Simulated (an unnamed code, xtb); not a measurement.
One start relaxed at several levels (xtb for GFN2-xTB, else the unnamed code in def2-TZVP; correlated levels with the program's default frozen cores; the unnamed code runs unrestricted): CH3, start shape: trigonal planar.

```xyz
4

C      0.0000     0.0000     0.0000
H     -0.0555     0.7737    -0.7102
H     -0.8371    -0.2300     0.5937
H      0.8926    -0.5438     0.1166
```
Charge 0, spin multiplicity 2.

Bonds are judged by distance (1.2 times the sum of covalent radii, 1.32 for bridging hydrogen, 1.5 where pieces are held stiffly; atoms across a flat four-ring of two O, N, S or halogen bridges, and doubly bridged s-block atoms, are not joined).

The multiplicity alone is fixed; the levels may sit in different spatial states.

```tsv
level	first stationary point	lowering from it (kcal/mol)	final structure	point group	C–H bonds (Å)	lowest mode (cm⁻¹)	rough cost (core-s, shared machine)
GFN2-xTB	minimum	0.0	same bonds, trigonal planar	D3h	1.068	492	-
HF	minimum	0.0	same bonds, trigonal planar	D3h	1.072	412	2
CAM-B3LYP	minimum	0.0	same bonds, trigonal planar	D3h	1.078	548	7
MP2	minimum	0.0	same bonds, trigonal planar	D3h	1.076	494	5
CCSD(T)	minimum	0.0	same bonds, trigonal planar	D3h	___	___	40
```

**Question.** Estimate the withheld CCSD(T) entries.

**Answer.** 
- CCSD(T), C–H bonds (Å): 1.081
- CCSD(T), lowest mode (cm⁻¹): 498

GFN2-xTB: This xTB method has no spin polarisation; the multiplicity only sets the occupations.
HF: At the end point <S²> = 0.76.
CAM-B3LYP: At the end point <S²> = 0.75.
MP2, CCSD(T): At the end point <S²> of the reference = 0.76.
